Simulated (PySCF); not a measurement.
How PBE and PBE0 compare on the HOMO–LUMO gap of the Kohn–Sham levels of organic and small non-metal molecules.

Values in eV, from PySCF. Where two bases are given, the first is that of PBE. PBE0 is a level with its own limits.

```csv
system,basis,PBE,PBE0,PBE − PBE0
bithiophene singlet,def2-TZVP,2.89,4.50,-1.61
benzene singlet,def2-TZVP,5.15,7.05,-1.91
pentafluoroethane singlet,def2-TZVP,9.10,11.92,-2.82
phenol singlet,def2-TZVP,4.30,6.22,-1.93
tetrafluoroethylene singlet,def2-TZVP,5.78,8.31,-2.52
propylene carbonate singlet,def2-TZVP,6.70,9.35,-2.65
norbornene singlet,def2-SVP,5.28,7.47,-2.18
iodobenzene singlet,def2-TZVP,4.14,6.06,-1.92
pyridine singlet,def2-TZVP,4.06,6.57,-2.51
c1coc(-c2nccs2)c1 singlet,def2-TZVP,2.99,4.64,-1.65
CC(C)CCC#N singlet,def2-SVP,7.59,9.98,-2.40
FCC(F)(F)F singlet,def2-TZVP,8.73,11.68,-2.95
O=Cc1ccccc1O singlet,def2-TZVP,2.93,5.27,-2.34
CC(C)CCC=O singlet,def2-SVP,4.05,6.92,-2.87
C=Cc1ccc(-c2ccco2)cc1 singlet,def2-SVP,2.84,4.44,-1.60
CC(C)CCO singlet,def2-SVP,6.27,8.93,-2.66
COc1ccsc1-c1cc2sccc2s1 singlet,def2-SVP,2.56,4.08,-1.52
c1ccoc1 singlet,def2-TZVP,4.78,6.76,-1.98
c1ccc(Sc2nccs2)cc1 singlet,def2-SVP,3.51,5.37,-1.86
Cc1ccsc1-c1ccsc1 singlet,def2-SVP,3.46,5.17,-1.71
FC(F)(F)CC(F)(F)F singlet,def2-TZVP,9.61,12.31,-2.70
```

The mean difference from PBE0 is -2.20 eV (median -2.18) and the mean absolute one 2.20 eV (median 2.18); PBE lies above in 0 and below in 21 of 21 cases. It is closest for COc1ccsc1-c1cc2sccc2s1 singlet (-1.52), C=Cc1ccc(-c2ccco2)cc1 singlet (-1.60), bithiophene singlet (-1.61) and furthest off for FCC(F)(F)F singlet (-2.95), CC(C)CCC=O singlet (-2.87), pentafluoroethane singlet (-2.82).
